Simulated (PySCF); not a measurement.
Gas-phase XPS of `CCCC[O-]`, computed

C₄H₉O (charge -1).
Numbering: `[CH3:1][CH2:2][CH2:3][CH2:4][O-:5]`

Computed, not measured: delta-SCF UKS SCAN, pcX-2 on the ionised atom, pcseg-1 elsewhere, spin-free X2C in PySCF. Each binding energy is the total energy of the core-ionised species, with the hole localised on one atom, minus that of the ground state; both are solved self-consistently, so orbital relaxation is included.

List the computed XPS lines with their assignment.

```tsv
atom(s)	environment	level	binding energy (eV)	above the level's lowest (eV)	count
C1	methyl carbon	C 1s	286.83	+1.96	1
C2	chain CH2 carbon	C 1s	286.16	+1.29	1
C3	chain CH2 carbon	C 1s	284.87	0.00	1
C4	sp3 carbon bound to oxygen	C 1s	285.62	+0.75	1
O5	alkoxide oxygen	O 1s	528.46	0.00	1
```

Lowest listed C 1s: C3, bonded to 2 C and 2 H. Highest, 1.96 eV above it: C1, bonded to C and 3 H. The widest gap between neighbouring values is 0.75 eV, between 284.87 and 285.62 eV.

What is the C 1s shift of C2 against C1?

286.16 − 286.83 = -0.67 eV, or -65 kJ/mol.

Give the binding energy of O 1s of O5 in hartree and in kJ/mol.

528.46 eV = 19.4205 Eh = 50989 kJ/mol.

The species carries charge -1, so core ionisation leaves a neutral species. The basis sets have no added diffuse functions. One conformer (not necessarily the lowest) at the GFN2-xTB geometry, without solvent, vibrations or thermal averaging.

The values belong to the conformer `[CH3:1][CH2:2][CH2:3][CH2:4][O-:5]`: C1–C2–C3–C4 180°, C2–C3–C4–O5 180°.

The PySCF run behind this (14 atoms in its input) took 59 s (wall time) on one thread (processor not recorded).
